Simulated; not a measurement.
Consider the hydrogenolysis of a C–S bond: `C#CCCS` + H₂ → `C#CCC` + H₂S.

Program: an electronic-structure code. Geometries: PBE0-D4/def2-TZVP. ΔE: electronic, gas phase. CCSD(T)/CBS is the MP2 limit (def2-TZVPP, def2-QZVPP) plus CCSD(T) − MP2 in def2-TZVPP, frozen cores. This one scheme is used for every species. Functionals use def2-TZVPP. One conformer a species, not always the lowest.

CCSD(T)/CBS gives -16.2 kcal/mol.

Question: Another level gave -16.2 kcal/mol. Which?
A. revPBE/def2-TZVPP
B. CAM-B3LYP/def2-TZVPP
C. HF/def2-TZVPP
D. r2SCAN-D4/def2-TZVPP

Answer: D. r2SCAN-D4 -16.2, revPBE -17.9, CAM-B3LYP -19.4, HF/def2-TZVPP -22.8 kcal/mol.

Question: What do rigid-rotor, harmonic-oscillator terms from PBE0-D4/def2-TZVP frequencies (298.15 K, 1 bar) make of the CCSD(T)/CBS value? (Estimate.)

Answer: the program gave: ΔZPE = +3.2 kcal/mol, ΔH = -13.5 kcal/mol, ΔS = 37 J/(mol·K), ΔG = -16.1 kcal/mol.

Largest T1 diagnostic among the species: 0.011.

At CCSD(T), def2-SVP lies −2.7 kcal/mol from the extrapolated value and def2-TZVPP −0.8 kcal/mol. From r2SCAN to r2SCAN0 (25 % exact exchange), in def2-TZVPP and without D4, ΔE moves by −0.9 kcal/mol.

CCSD(T)/CBS has its own doubt, a few kJ/mol and more with outer-core shells, so smaller differences from it don't rank the levels.

Wall times of runs on species here (2 to 11 atoms): PBE0-D4/def2-TZVPP single point (4 runs), 0.05 to 2.5 s each; PBE0-D4/def2-TZVP vibrational analysis (4 runs), 0.15 s to 2.4 min each. They ran on 2 to 4 threads of Arm Neoverse V1 (where recorded). Some hosts were shared with other jobs. The program was a development build.
